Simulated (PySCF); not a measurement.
C₄H₃S, charge -1, singlet, geometry from GFN2-xTB. Base run: PySCF with HF/3-21G.

Geometry (Å):
```xyz
8

S     -0.0054    -0.0482     1.2184
C      0.0199     1.3077    -0.1632
C     -0.0170    -1.1757    -0.0871
C      0.0172     0.8130    -1.3711
C     -0.0041    -0.6209    -1.3256
H      0.0330     2.3057     0.2409
H     -0.0334    -2.2295     0.1609
H     -0.0099    -1.2502    -2.2148
```
Charge -1, spin multiplicity 1.
All else is at PySCF's defaults.
Base energy -547.80542 Eh.

Variants of this job, named by their change:

```json
[
 {"change": "base", "ΔE vs base (kcal/mol)": "0.000", "<S^2>": "0.000", "SCF cycles": "12"},
 {"change": "charge = -1; multiplicity = 5", "ΔE vs base (kcal/mol)": "150.3", "<S^2>": "6.126", "SCF cycles": "19"},
 {"change": "charge = 1; multiplicity = 1", "ΔE vs base (kcal/mol)": "[?]", "<S^2>": "0.000", "SCF cycles": "12"},
 {"change": "charge = -2; multiplicity = 2", "ΔE vs base (kcal/mol)": "192.9", "<S^2>": "0.783", "SCF cycles": "16"},
 {"change": "reference = unrestricted", "ΔE vs base (kcal/mol)": "0.000", "<S^2>": "0.000", "SCF cycles": "23"},
 {"change": "charge = -1; multiplicity = 5; reference = restricted open-shell", "ΔE vs base (kcal/mol)": "[?]", "<S^2>": "6.000", "SCF cycles": "16"},
 {"change": "charge = 0; multiplicity = 2", "ΔE vs base (kcal/mol)": "-4.22", "<S^2>": "1.244", "SCF cycles": "21"},
 {"change": "charge = 0; multiplicity = 4", "ΔE vs base (kcal/mol)": "74.6", "<S^2>": "3.853", "SCF cycles": "19"},
 {"change": "charge = -1; multiplicity = 3", "ΔE vs base (kcal/mol)": "57.38", "<S^2>": "2.087", "SCF cycles": "18"},
 {"change": "charge = 0; multiplicity = 2; reference = restricted open-shell", "ΔE vs base (kcal/mol)": "3.95", "<S^2>": "0.750", "SCF cycles": "12"}
]
```

**Question.** Some entries are withheld; supply them.

**Answer.** 
- charge = 1; multiplicity = 1, ΔE vs base (kcal/mol): 242.3
- charge = -1; multiplicity = 5; reference = restricted open-shell, ΔE vs base (kcal/mol): 159.3

Open shells are given as the SCF converged; they aren't shown to be the lowest states, and a large step between rows can be another state.

All states are at the same geometry, so the differences are vertical. Another spin state of an ion may lie lower. Anions depend strongly on diffuse functions, and one that lies above the neutral species isn't bound at this level. A row whose <S^2> is well above S(S+1) is a mixture of spin states.
